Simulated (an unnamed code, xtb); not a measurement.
**Isomers of C5H9F in order of energy**

14 gas-phase structures of C5H9F, found in a search over its isomers (lower ones may exist). Each was relaxed with GFN2-xTB; where two conformers were screened, the lower at r2SCAN-D4/def2-SVP is listed:

A. `C[C@@H]1C[C@]1(C)F`, a singlet
B. `CC(C)=C(C)F`, a singlet
C. `C[C@@H]1[C@H](C)[C@H]1F`, a singlet
D. `FC1CCCC1`, a singlet
E. `CC1(C)C[C@@H]1F`, a singlet
F. `CC1(F)CCC1`, a singlet
G. `C[C@@H]1C(F)[C@H]1C`, a singlet
H. `C[C@H]1C[C@@H](F)C1`, a singlet
I. `C[C@@H]1C[C@@]1(C)F`, a singlet
J. `C[C@H]1CC[C@@H]1F`, a singlet
K. `FCC1CCC1`, a singlet
L. `C[C@H](F)C1CC1`, a singlet
M. `C[C@H]1C[C@H](F)C1`, a singlet
N. `C[C@@H]1CC[C@@H]1F`, a singlet

Task: Make a reasoned guess at their ranking by r2SCAN-D4/def2-SVP single-point energy.

Result: Calculated order at r2SCAN-D4/def2-SVP: D (0.000), B (0.443), F (0.621), A (0.752), J (0.775), H (0.782), N (0.782), I (0.795), L (0.822), M (0.823), E (0.881), G (0.918), K (0.950), C (0.969) eV. Less than 1 kcal/mol parts A and J; J and H; H and N; N and I; I and L; L and M; E and G; G and K; K and C, so the order within those pairs means little.

Energies above the lowest of each column, in eV; the last columns are at B3LYP/6-31G* geometries and were run for some of them only (a dash: not run or not comparable):

| structure | GFN2-xTB | HF/STO-3G | r2SCAN-D4/def2-SVP | B3LYP/6-31G* | CCSD(T)/def2-SVP + ΔMP2/def2-TZVPP |
| --- | --- | --- | --- | --- | --- |
| D | 0.000 | 0.000 | 0.000 | 0.000 | 0.000 |
| B | 0.820 | 1.532 | 0.443 | 0.314 | 0.493 |
| F | 0.505 | 0.826 | 0.621 | 0.596 | – |
| A | 0.881 | 1.573 | 0.752 | 0.809 | – |
| J | 0.561 | 0.892 | 0.775 | 0.714 | – |
| H | 0.562 | 0.903 | 0.782 | – | – |
| N | 0.616 | 0.926 | 0.782 | – | – |
| I | 0.874 | 1.614 | 0.795 | – | – |
| L | 0.925 | 1.755 | 0.822 | – | – |
| M | 0.572 | 0.927 | 0.823 | – | – |
| E | 0.892 | 1.659 | 0.881 | – | – |
| G | 0.927 | 1.645 | 0.918 | – | – |
| K | 0.728 | 1.115 | 0.950 | – | – |
| C | 0.934 | 1.682 | 0.969 | – | – |

Every level run on D puts it lowest or level with the lowest. Flexible structures stand in one conformer each, not always the lowest. Frequencies (B3LYP/6-31G*) were run for B, D alone. ΔMP2 is the change of the MP2 energy from the smaller to the larger basis.

Over these structures GFN2-xTB departs from r2SCAN-D4/def2-SVP by 0.138 eV on average once a common shift is removed. The r2SCAN-D4/def2-SVP energy: about 4.8 s on a shared host (unnamed code, xtb 6.7.1 (Pople sets with spherical d functions)).

Hardware used for the timed runs behind this: 2 threads of Intel Xeon at 2.5 GHz (Skylake/Cascade Lake). The machines were shared with other jobs. The unnamed code was a development build.
